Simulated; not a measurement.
Wavefunction ladder for C2Cl2O

```tsv
atom	x (Å)	y (Å)	z (Å)
Cl1	-1.096	1.338	0.905
C2	0.657	0.098	-0.601
C3	-0.307	-0.046	0.281
Cl4	-0.759	-1.615	0.791
O5	1.505	0.224	-1.376
```

The species carries charge 0 and has multiplicity 1. The bonds changed during the relaxation, so this is another structure than the one it started from. Geometry: relaxed with PBE0-D4/def2-TZVP. Frozen core, restricted reference. CBS rows extrapolate triple and quadruple zeta; past MP2 they add the triple-zeta difference.

```json
{"basis": "def2-SVP", "HF (Eh)": "-1069.11269", "MP2 corr.": "-0.69814"}
{"basis": "def2-TZVPP", "HF (Eh)": "-1069.61509", "MP2 corr.": "-0.90156"}
{"basis": "def2-QZVPP", "HF (Eh)": "-1069.64709", "MP2 corr.": "-0.97798"}
```

**Question.** Estimate the CCSD correlation energy and the (T) correction in each basis where they were run (hartree).

**Answer.** 
| basis | CCSD corr. | (T) |
| --- | --- | --- |
| def2-SVP | -0.72332 | -0.02526 |
| def2-TZVPP | -0.92760 | -0.04648 |
| CBS(def2) | -1.06063 | as TZ |

Wall-clock times of runs on this molecule (5 atoms): PBE0-D4/def2-SVP single point, 0.5 s; PBE0-D4/def2-QZVPP single point, 2.5 s; MP2/def2-QZVPP single point, 5 s; PBE0-D4/def2-TZVP vibrational analysis, 20 s. They ran on 2 threads of AMD EPYC 9R45. The hosts were shared, and the program was a development build.
